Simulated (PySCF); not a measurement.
Ranking problems on computed properties.

Species are written as SMILES; each is one conformer at its optimised geometry, gas phase, non-relativistic unless stated. Electronic properties by PySCF.

The conformers computed, where there is a choice (atom-mapped SMILES and torsion angles):
- `[CH3:1][O:2][C@@H:3]1[CH2:4][C@@H:5]2[CH2:6][CH2:7][C@H:8]12`: C1–O2–C3–C4 176°
- `[CH3:1][CH2:2][P@H:3](=[O:4])[c:5]1[cH:6][cH:7][n:8][cH:9][cH:10]1`: C1–C2–P3–O4 54°, C2–P3–C5–C6 124°
- `[CH3:1][CH2:2][CH:3]=[O:4]`: C1–C2–C3–O4 -1°
- `[CH3:1][P:2]([CH3:3])(=[O:4])[OH:5]`: H–O5–P2–C1 -128°
- `[SiH3:1][S:2][c:3]1[cH:4][cH:5][cH:6][cH:7][n:8]1`: Si1–S2–C3–C4 179°
- `[CH2:1]1[CH2:2][CH:3]([CH:4]2[CH2:5][O:6][CH2:7]2)[CH2:8]1`: C2–C3–C4–C5 -176°
- `[CH2:1]=[C:2]1[CH2:3][CH2:4][C@@:5]1([CH3:6])[O:7][CH3:8]`: C4–C5–O7–C8 162°

The conformers of `CC[C@@H]1CCC(=O)C1` aren't listed.

(1) Rank by electronic spatial extent ⟨r²⟩ about the centre of nuclear charge, highest first (CAM-B3LYP/def2-SVPD at PBE0-D3(BJ)/def2-SVP geometries).
A. `CCC=O`
B. `CO[C@@H]1C[C@@H]2CC[C@@H]21`
C. `CC[P@H](=O)C1=CC=NC=C1`
D. `C#CC1=CC=CC(Cl)=C1`

(2) Rank by lowest singlet excitation, lowest first (TDDFT CAM-B3LYP/def2-SVPD at PBE0-D3(BJ)/def2-SVP geometries).
A. `C1COC1`
B. `n1ccc([P@H](CC)=O)cc1`
C. `[F][Cu]<-[c-]1[nH]cc[nH+]1`
D. `C1[C@@H](CCC1=O)CC`
E. `C(c1cccc(Cl)c1)#C`
F. `CP(=O)(C)O`

(3) Rank by HOMO energy, highest first (CAM-B3LYP/def2-SVPD at PBE0-D3(BJ)/def2-SVP geometries).
A. `C1[C@@H](OC)[C@@H]2[C@H]1CC2`
B. `O=[P@@H](CC)c1ccncc1`
C. `C#CC1=CC=C(Cl)C=C1`
D. `[F][Cu]<-[c-]1[nH]cc[nH+]1`
E. `C#Cc1cccc(Cl)c1`

(4) By how much do the two ends of that ranking differ?

(5) Rank by smallest rotational constant, lowest first (PBE0-D3(BJ)/def2-SVP).
A. `C#Cc1ccc(Cl)cc1`
B. `CO[C@@H]1C[C@@H]2CC[C@@H]21`
C. `CCC=O`
D. `C=C1CC[C@@]1(C)OC`
E. `C#Cc1cccc(Cl)c1`
F. `C1CC(C2COC2)C1`
G. `[SiH3]Sc1ccccn1`

(6) Give the two extremes of that set in cm⁻¹.

(7) Rank by HOMO–LUMO gap, lowest first (CAM-B3LYP/def2-SVPD at PBE0-D3(BJ)/def2-SVP geometries).
A. `CCC=O`
B. `CC[P@H](=O)c1ccncc1`
C. `C#CC1=CC=C(Cl)C=C1`
D. `CO[C@@H]1C[C@@H]2CC[C@@H]21`
E. `c1ccc(cc1Cl)C#C`

(8) By how much do the two ends of that ranking differ?

(9) Rank by static isotropic polarisability, highest first (CAM-B3LYP/def2-SVPD at PBE0-D3(BJ)/def2-SVP geometries).
A. `[F][Cu]<-[c-]1[nH]cc[nH+]1`
B. `CCC=O`
C. `CP(C)(O)=O`
D. `C1COC1`

Results:

(1) C (1798 bohr²), D (1557 bohr²), B (972 bohr²), A (303 bohr²).

(2) D (4.32 eV), C (4.44 eV), B (4.74 eV), E (4.98 eV), A (6.86 eV), F (7.38 eV).

(3) D (-7.70 eV), C (-8.07 eV), E (-8.28 eV), A (-8.56 eV), B (-9.10 eV).

(4) By 1.40 eV, between `[F][Cu]<-[c-]1[nH]cc[nH+]1` and `CC[P@H](=O)c1ccncc1`.

(5) A (0.616 GHz), E (0.670 GHz), G (0.777 GHz), F (1.052 GHz), B (1.391 GHz), D (1.699 GHz), C (4.622 GHz).

(6) `C#Cc1ccc(Cl)cc1`: 0.0205 cm⁻¹; `CCC=O`: 0.1542 cm⁻¹.

(7) C (7.72 eV), E (7.90 eV), B (8.59 eV), A (9.52 eV), D (9.92 eV).

(8) By 2.20 eV, between `CO[C@@H]1C[C@@H]2CC[C@@H]21` and `C#Cc1ccc(Cl)cc1`.

(9) A (69.8 au), C (55.5 au), B (41.3 au), D (39.2 au).

Wall times with 10 to 20 atoms in the input: PBE0-D3(BJ)/def2-SVP geometry optimisation (7 runs), 21 s to 4.7 min each; TDDFT CAM-B3LYP/def2-SVPD (9 runs), 22 s to 13 min each. They ran on one thread of various Arm Neoverse and Intel Xeon processors (where recorded). This isn't a like-for-like benchmark. Some hosts were shared with other jobs, which can slow a run.
